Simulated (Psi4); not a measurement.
# C3H3F (SMILES C=C[C]F) at UDSD-PBEP86/aug-cc-pVDZ (density fitting for correlation), part 2 of 2

Psi4 1.11. Earlier steps stand in the parts before.

## Step 3: The distorted shape at the same level

File c3h3f.xyz:

```xyz
7
C3H3F
C     -0.084472     0.722597    -0.396233
C      0.185488    -0.258423     0.537127
C     -0.018562    -1.584183     0.351897
F     -0.496412    -2.221193    -0.702283
H     -0.488772     0.476427    -1.360613
H      0.137690     1.908930    -0.133130
H      0.591138     0.027267     1.497297
```

File run.py:

```python
import numpy as np
from ase.calculators.psi4 import Psi4
from ase.io import read

a = read('c3h3f.xyz')
calc = Psi4(atoms=a, method='dsd-pbep86', basis='aug-cc-pVDZ', memory='1600MB', num_threads=1, charge=0, multiplicity=3, label='c3h3f', reference='uks')
calc.psi4.set_options({'puream': True, 'e_convergence': 1e-09, 'd_convergence': 1e-08, 'scf_type': 'pk', 'dft_radial_points': 99, 'dft_spherical_points': 590, 'num_frozen_docc': 4, 'maxiter': 200})
a.calc = calc

print(f'energy: {a.get_potential_energy():.6f} eV')
```

On the command line:

```bash
python run.py
```

c3h3f.dat:

```text
=> Loading Basis Set <=

    Name: AUG-CC-PVDZ
    Role: ORBITAL
    Keyword: BASIS

         ---------------------------------------------------------
                                   SCF
                              UKS Reference
                        1 Threads,   1525 MiB Core
         ---------------------------------------------------------

  ==> Geometry <==

    Molecular point group: c1
    Full point group: C1

    Geometry (in Angstrom), charge = 0, multiplicity = 3:

       Center              X                  Y                   Z               Mass
    ------------   -----------------  -----------------  -----------------  -----------------
         C            0.056848017739     1.639625659737    -0.268260897391    12.000000000000
         C            0.326808017739     0.658605659737     0.665099102609    12.000000000000
         C            0.122758017739    -0.667154340263     0.479869102609    12.000000000000
         F           -0.355091982261    -1.304164340263    -0.574310897391    18.998403162730
         H           -0.347451982261     1.393455659737    -1.232640897391     1.007825032230
         H            0.279010017739     2.825958659737    -0.005157897391     1.007825032230
         H            0.732458017739     0.944295659737     1.625269102609     1.007825032230

  Running in c1 symmetry.

  Rotational constants: A =      0.83011  B =      0.18783  C =      0.15317 [cm^-1]
  Rotational constants: A =  24886.03089  B =   5631.02823  C =   4591.98726 [MHz]
  Nuclear repulsion =  100.081595505268211

  Charge       = 0
  Multiplicity = 3
  Electrons    = 30
  Nalpha       = 16
  Nbeta        = 14

  ==> Algorithm <==

  SCF Algorithm Type is PK.
  DIIS enabled.
  MOM disabled.
  Fractional occupation disabled.
  Guess Type is SAD.
  Energy threshold   = 1.00e-09
  Density threshold  = 1.00e-08
  Integral threshold = 1.00e-12

  ==> Primary Basis <==

  Basis Set: AUG-CC-PVDZ
    Blend: AUG-CC-PVDZ
    Number of shells: 51
    Number of basis functions: 119
    Number of Cartesian functions: 127
    Spherical Harmonics?: true
    Max angular momentum: 2

  ==> DFT Potential <==

   => LibXC <=

    Version 7.1.2

   => Composite Functional: DSD-PBEP86 <=

    DSD-PBEP86 SCS Double Hybrid XC Functional (not dispersion corrected)

    Deriv               =              1
    GGA                 =           TRUE
    Meta                =          FALSE

    Exchange Hybrid     =           TRUE
    MP2 Hybrid          =           TRUE

   => Exchange Functionals <=

    0.2800     XC_GGA_X_PBE

   => Exact (HF) Exchange <=

    0.7200               HF

   => Correlation Functionals <=

    0.4400     XC_GGA_C_P86

   => MP2 Correlation <=

    MP2 SCS Hybrid      =           TRUE
    MP2 OS Alpha        =       0.510000
    MP2 SS Alpha        =       0.360000

   => LibXC Density Thresholds  <==

    XC_GGA_C_P86:  1.00E-15
    XC_GGA_X_PBE:  1.00E-15

   => Molecular Quadrature <=

    Radial Scheme          =       TREUTLER
    Pruning Scheme         =           NONE
    Nuclear Scheme         =       TREUTLER

    Blocking Scheme        =         OCTREE
    BS radius alpha        =              1
    Pruning alpha          =              1
    Radial Points          =             99
    Spherical Points       =            590
    Total Points           =         393961
    Total Blocks           =           2849
    Max Points             =            256
    Max Functions          =            119
    Weights Tolerance      =       1.00E-15

  ==> Integral Setup <==

  Using in-core PK algorithm.
   Calculation information:
      Number of atoms:                   7
      Number of AO shells:              51
      Number of primitives:            121
      Number of atomic orbitals:       127
      Number of basis functions:       119

      Integral cutoff                 1.00e-12
      Number of threads:                 1

  Performing in-core PK
  Using 50986740 doubles for integral storage.
  We computed 872248 shell quartets total.
  Whereas there are 879801 unique shell quartets.

  ==> DiskJK: Disk-Based J/K Matrices <==

    J tasked:                  Yes
    K tasked:                  Yes
    wK tasked:                  No
    Memory [MiB]:             1029
    Schwarz Cutoff:          1E-12

  Cached 8.4% of DFT collocation blocks in 0.100 [GiB].

  Minimum eigenvalue in the overlap matrix is 6.0165041747E-05.
  Reciprocal condition number of the overlap matrix is 6.2410557251E-06.
    Using symmetric orthogonalization.

  ==> Pre-Iterations <==

  SCF Guess: Superposition of Atomic Densities via on-the-fly atomic UHF (no occupation information).

   -------------------------
    Irrep   Nso     Nmo
   -------------------------
     A        119     119
   -------------------------
    Total     119     119
   -------------------------

  ==> Iterations <==

                        Total Energy        Delta E     RMS |[F,P]|

   @UKS iter SAD:  -214.25866923051680   -2.14259e+02   0.00000e+00
   @UKS iter   1:  -214.94272843968599   -6.84059e-01   4.45243e-03 DIIS/ADIIS
   @UKS iter   2:  -215.01625673413821   -7.35283e-02   3.59671e-03 DIIS/ADIIS
   @UKS iter   3:  -215.11700392046453   -1.00747e-01   5.08935e-04 DIIS/ADIIS
   @UKS iter   4:  -215.12245299465360   -5.44907e-03   2.94044e-04 DIIS/ADIIS
   @UKS iter   5:  -215.12464371715828   -2.19072e-03   1.45810e-04 DIIS/ADIIS
   @UKS iter   6:  -215.12557776559535   -9.34048e-04   6.60660e-05 DIIS
   @UKS iter   7:  -215.12572509583177   -1.47330e-04   2.27941e-05 DIIS
   @UKS iter   8:  -215.12573459732079   -9.50149e-06   9.39990e-06 DIIS
   @UKS iter   9:  -215.12573615476853   -1.55745e-06   4.50258e-06 DIIS
   @UKS iter  10:  -215.12573644524915   -2.90481e-07   1.58956e-06 DIIS
   @UKS iter  11:  -215.12573650626965   -6.10205e-08   3.77858e-07 DIIS
   @UKS iter  12:  -215.12573651066313   -4.39348e-09   1.42665e-07 DIIS
   @UKS iter  13:  -215.12573651135273   -6.89596e-10   5.86379e-08 DIIS
   @UKS iter  14:  -215.12573651147574   -1.23009e-10   2.24254e-08 DIIS
   @UKS iter  15:  -215.12573651149091   -1.51772e-11   8.72570e-09 DIIS
  Energy and wave function converged.

  ==> Post-Iterations <==

   Electrons on quadrature grid:
      Nalpha   =   16.0000002140 ; deviation = 2.140e-07
      Nbeta    =   14.0000001753 ; deviation = 1.753e-07
      Ntotal   =   30.0000003893 ; deviation = 3.893e-07

   @Spin Contamination Metric:   1.347383747E-01
   @S^2 Expected:                2.000000000E+00
   @S^2 Observed:                2.134738375E+00
   @S   Expected:                1.000000000E+00
   @S   Observed:                1.000000000E+00

    Orbital Energies [Eh]
    ---------------------

    Alpha Occupied:

       1A    -25.797696     2A    -10.987178     3A    -10.901945
       4A    -10.889617     5A     -1.539170     6A     -1.015962
       7A     -0.870676     8A     -0.752315     9A     -0.677551
      10A     -0.662600    11A     -0.623126    12A     -0.559921
      13A     -0.490199    14A     -0.436236    15A     -0.405401
      16A     -0.304766

    Alpha Virtual:

      17A      0.022570    18A      0.039039    19A      0.046945
      20A      0.075445    21A      0.086683    22A      0.093497
      23A      0.101102    24A      0.119850    25A      0.123904
      26A      0.135487    27A      0.140522    28A      0.145740
      29A      0.167459    30A      0.171098    31A      0.183333
      32A      0.219912    33A      0.248905    34A      0.267262
      35A      0.276109    36A      0.282758    37A      0.297413
      38A      0.310639    39A      0.330603    40A      0.344324
      41A      0.360987    42A      0.366677    43A      0.399654
      44A      0.431932    45A      0.437763    46A      0.479439
      47A      0.492605    48A      0.504633    49A      0.508536
      50A      0.529993    51A      0.532433    52A      0.561126
      53A      0.563730    54A      0.578830    55A      0.595057
      56A      0.604717    57A      0.627903    58A      0.641477
      59A      0.658549    60A      0.677327    61A      0.708825
      62A      0.732379    63A      0.748953    64A      0.786932
      65A      0.807271    66A      0.810221    67A      0.844430
      68A      0.883940    69A      0.957514    70A      1.010143
      71A      1.033605    72A      1.059149    73A      1.146156
      74A      1.222812    75A      1.323129    76A      1.333889
      77A      1.352306    78A      1.391676    79A      1.433649
      80A      1.435584    81A      1.462541    82A      1.484568
      83A      1.526089    84A      1.554207    85A      1.620289
      86A      1.637605    87A      1.675578    88A      1.676423
      89A      1.688005    90A      1.714047    91A      1.751686
      92A      1.776661    93A      1.855581    94A      1.863293
      95A      1.918972    96A      1.964540    97A      2.012602
      98A      2.022051    99A      2.034880   100A      2.065830
     101A      2.137442   102A      2.198412   103A      2.273881
     104A      2.333526   105A      2.342507   106A      2.351703
     107A      2.489057   108A      2.542843   109A      2.597078
     110A      2.693069   111A      2.899849   112A      3.143535
     113A      3.262447   114A      3.476272   115A      4.739323
     116A      4.767417   117A      4.828355   118A      4.861566
     119A      4.938653

    Beta Occupied:

       1A    -25.789757     2A    -10.948660     3A    -10.897460
       4A    -10.885301     5A     -1.516124     6A     -0.989336
       7A     -0.796840     8A     -0.732077     9A     -0.640419
      10A     -0.620485    11A     -0.591747    12A     -0.543366
      13A     -0.477550    14A     -0.386406

    Beta Virtual:

      15A      0.009427    16A      0.025925    17A      0.027512
      18A      0.040428    19A      0.057602    20A      0.084797
      21A      0.087605    22A      0.096461    23A      0.123700
      24A      0.128355    25A      0.138022    26A      0.143158
      27A      0.145087    28A      0.148224    29A      0.174560
      30A      0.188699    31A      0.217082    32A      0.234972
      33A      0.263389    34A      0.277985    35A      0.287527
      36A      0.292216    37A      0.301881    38A      0.317646
      39A      0.336063    40A      0.352921    41A      0.364869
      42A      0.370303    43A      0.403695    44A      0.452049
      45A      0.456283    46A      0.492869    47A      0.500919
      48A      0.519590    49A      0.528968    50A      0.536035
      51A      0.540775    52A      0.572957    53A      0.578384
      54A      0.589502    55A      0.610842    56A      0.622123
      57A      0.640161    58A      0.645838    59A      0.677757
      60A      0.712592    61A      0.718380    62A      0.749647
      63A      0.764479    64A      0.807613    65A      0.818451
      66A      0.829198    67A      0.867380    68A      0.923262
      69A      0.979157    70A      1.019574    71A      1.035811
      72A      1.069091    73A      1.153646    74A      1.228040
      75A      1.339384    76A      1.352984    77A      1.365140
      78A      1.398778    79A      1.450052    80A      1.463801
      81A      1.486997    82A      1.491298    83A      1.540576
      84A      1.570110    85A      1.631478    86A      1.681281
      87A      1.689196    88A      1.702363    89A      1.717390
      90A      1.749136    91A      1.771490    92A      1.786583
      93A      1.871162    94A      1.875736    95A      1.935123
      96A      1.983946    97A      2.024030    98A      2.031343
      99A      2.049001   100A      2.089144   101A      2.143230
     102A      2.212469   103A      2.284954   104A      2.344407
     105A      2.367307   106A      2.379800   107A      2.507164
     108A      2.563151   109A      2.605359   110A      2.694901
     111A      2.920251   112A      3.148585   113A      3.273343
     114A      3.485816   115A      4.753700   116A      4.782638
     117A      4.837508   118A      4.872419   119A      4.946388

    Final Occupation by Irrep:
              A
    DOCC [    14 ]
    SOCC [     2 ]
    NA   [    16 ]
    NB   [    14 ]

  @UKS Final Energy:  -215.12573651149091

   => Energetics <=

    Nuclear Repulsion Energy =            100.0815955052682114
    One-Electron Energy =                -492.0399341527250385
    Two-Electron Energy =                 184.7270080218060571
    DFT Exchange-Correlation Energy =      -7.8944058858401647
    Empirical Dispersion Energy =           0.0000000000000000
    VV10 Nonlocal Energy =                  0.0000000000000000
    Total Energy =                       -215.1257365114909135

  UHF NO Occupations:
  HONO-2 :   14  A 1.9364638
  HONO-1 :   15  A 1.0000000
  HONO-0 :   16  A 1.0000000
  LUNO+0 :   17  A 0.0635362
  LUNO+1 :   18  A 0.0019683
  LUNO+2 :   19  A 0.0014194
  LUNO+3 :   20  A 0.0007895

Computation Completed

Properties will be evaluated at   0.000000,   0.000000,   0.000000 [a0]

Properties computed using the SCF density matrix

 Multipole Moments:

 ------------------------------------------------------------------------------------
     Multipole            Electronic (a.u.)      Nuclear  (a.u.)        Total (a.u.)
 ------------------------------------------------------------------------------------

 L = 1.  Multiply by 2.5417464519 to convert [e a0] to [Debye]
 Dipole X            :         -0.8224136            0.9574723            0.1350587
 Dipole Y            :         -5.6024350            6.0711095            0.4686745
 Dipole Z            :         -0.6798520            0.9050202            0.2251682
 Magnitude           :                                                    0.5372126

 ------------------------------------------------------------------------------------

	total time  =         53 seconds =       0.88 minutes

   => Loading Basis Set <=

    Name: (AUG-CC-PVDZ AUX)
    Role: RIFIT
    Keyword: DF_BASIS_MP2

	 --------------------------------------------------------
	                          DF-MP2
	      2nd-Order Density-Fitted Moller-Plesset Theory
	              UMP2 Wavefunction,   1 Threads

	 --------------------------------------------------------

	 --------------------------------------------------------
	                 NBF =   119, NAUX =   357
	 --------------------------------------------------------
	   CLASS    FOCC     OCC    AOCC    AVIR     VIR    FVIR
	   ALPHA       4      16      12     103     103       0
	    BETA       4      14      10     105     105       0
	 --------------------------------------------------------

	-----------------------------------------------------------
	 ==================> DF-MP2 Energies <====================
	-----------------------------------------------------------
	 Reference Energy          =    -215.1257365114909135 [Eh]
	 Singles Energy            =      -0.0000000000000000 [Eh]
	 Same-Spin Energy          =      -0.1649518482232384 [Eh]
	 Opposite-Spin Energy      =      -0.4545850583943045 [Eh]
	 Correlation Energy        =      -0.6195369066175429 [Eh]
	 Total Energy              =    -215.7452734181084679 [Eh]
	-----------------------------------------------------------
	 ================> DF-SCS-MP2 Energies <==================
	-----------------------------------------------------------
	 SCS Same-Spin Scale       =       0.3600000000000000 [-]
	 SCS Opposite-Spin Scale   =       0.5100000000000000 [-]
	 SCS Same-Spin Energy      =      -0.0593826653603658 [Eh]
	 SCS Opposite-Spin Energy  =      -0.2318383797810953 [Eh]
	 SCS Correlation Energy    =      -0.6004860194809115 [Eh]
	 SCS Total Energy          =    -215.7262225309718247 [Eh]
	-----------------------------------------------------------

    DSD-PBEP86 Energy Summary
    -------------------------
    DFT Reference Energy                  =  -215.1257365114909135
    Scaled MP2 Correlation                =    -0.2912210451414611
    @Final double-hybrid DFT total energy =  -215.4169575566323829

	total time  =          0 seconds =       0.00 minutes
```

On the terminal:

```text
energy: -5861.793988 eV
```

Run time: 55 s. Hardware: 1 thread of Intel Xeon at 2.60GHz (Ice Lake), shared host; peak memory 0.75 GiB.

## Step 4: Outcome

What follows sums up all 2 parts.

Level: UDSD-PBEP86/aug-cc-pVDZ (density fitting for correlation), 4 core orbitals frozen.

```
                                                                 quantity          value
                                                first shape: total energy  -215.42780 Eh
    first shape: HOMO energy (SCF part's orbitals) (highest over α and β)       -8.26 eV
     first shape: LUMO energy (SCF part's orbitals) (lowest over α and β)        0.28 eV
                                                        first shape: ⟨S²⟩          2.133
                                            distorted shape: total energy  -215.41696 Eh
distorted shape: HOMO energy (SCF part's orbitals) (highest over α and β)       -8.29 eV
 distorted shape: LUMO energy (SCF part's orbitals) (lowest over α and β)        0.26 eV
                                                    distorted shape: ⟨S²⟩          2.135
        energy change with the C1–H6 bond stretched from 1.074 to 1.235 Å       0.295 eV
```

What this shows: With the C1–H6 bond stretched from 1.074 to 1.235 Å the energy rises by 0.30 eV (28.5 kJ/mol). The first shape isn't relaxed at this level, so the change isn't measured from a minimum. ⟨S²⟩ (first shape) is 2.13 where a pure triplet has 2.00: the reference is spin-contaminated. ⟨S²⟩ (distorted shape) is 2.13 where a pure triplet has 2.00: the reference is spin-contaminated.
